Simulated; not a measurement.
Input file:

```yaml
crystal:
  periodic: [false, false, false]
  atoms:
    - {symbol: Ge, position_ang: [-0.045449, 0.000000, 0.000000]}
    - {symbol: H, position_ang: [-0.556899, 1.446599, 0.000000]}
    - {symbol: H, position_ang: [-0.556899, -0.723300, 1.252791]}
    - {symbol: H, position_ang: [-0.556899, -0.723299, -1.252792]}
    - {symbol: H, position_ang: [2.053551, 0.000000, 0.000000]}
    - {symbol: H, position_ang: [2.892551, 0.000000, 0.000000]}
basis:
  gaussian: {orbitals: cc-pVDZ}
magnetization: {spin_polarized: false, initial_magnetization: 1}
correlation: {method: bccd_t, electrons: outside_noble_gas}
scf: {omitted_lower_state_checks: [cluster_reference]}
```

```sh
$ dft run in.yaml --threads 1 --pin off --events-out ev --progress --plain --max-ram 2393MiB
```

The program prints:

```
these checks for a lower state are left out or cut short: cluster_reference
541 factors; integrals over basis functions are off by at most 1.0e-3 eV
mean field evaluation 1: about -56548.3754 eV, gradient 9.0e0 eV
mean field evaluation 2: about -56548.3776 eV, gradient 9.0e0 eV
mean field evaluation 4: about -56548.9880 eV, gradient 6.1e-1 eV
mean field evaluation 8: about -56548.9923 eV, gradient 5.5e-4 eV
mean field -56548.99231865 eV, -2078.1371374267 hartree, gradient 9.0e-7 eV, S^2 0.750000; 0 other end points of the search recorded, 0 dependent functions left out
14 core orbitals not correlated: weight in the atoms' cores, before any rotation towards them, 0.999 or more for the frozen orbitals, at most 0.000 for the correlated occupied ones
reference -56548.99231865 eV, -2078.1371374267 hartree; 5, 4 occupied and 33, 34 virtual orbitals, 541 factors
second order -3.36789744 eV of doubles, -0.04419313 eV of singles
cycle   1  -4.10281154 eV  change   -6.9e-1 eV  update   6.0e-2
cycle   2  -4.34918867 eV  change   -2.5e-1 eV  update   2.3e-2
cycle   3  -4.35387921 eV  change   -4.7e-3 eV  update   6.4e-3
cycle   4  -4.35221375 eV  change    1.7e-3 eV  update   2.1e-3
cycle   5  -4.35114061 eV  change    1.1e-3 eV  update   9.1e-4
cycle   6  -4.35111534 eV  change    2.5e-5 eV  update   3.2e-4
cycle   7  -4.35126108 eV  change   -1.5e-4 eV  update   9.7e-5
cycle   8  -4.35126745 eV  change   -6.4e-6 eV  update   3.2e-5
cycle   9  -4.35124888 eV  change    1.9e-5 eV  update   1.0e-5
cycle  10  -4.35125233 eV  change   -3.5e-6 eV  update   4.0e-6
perturbative correction -0.07242922 eV, -0.0026617249 hartree
Total energy: -56553.41600021 eV, -2078.2997047255 hartree
Checks for a lower state left out: cluster_reference
```

Ran on 1 thread of Arm Neoverse V1, shared host: 1.6 s wall, 0.14 GiB peak host memory.
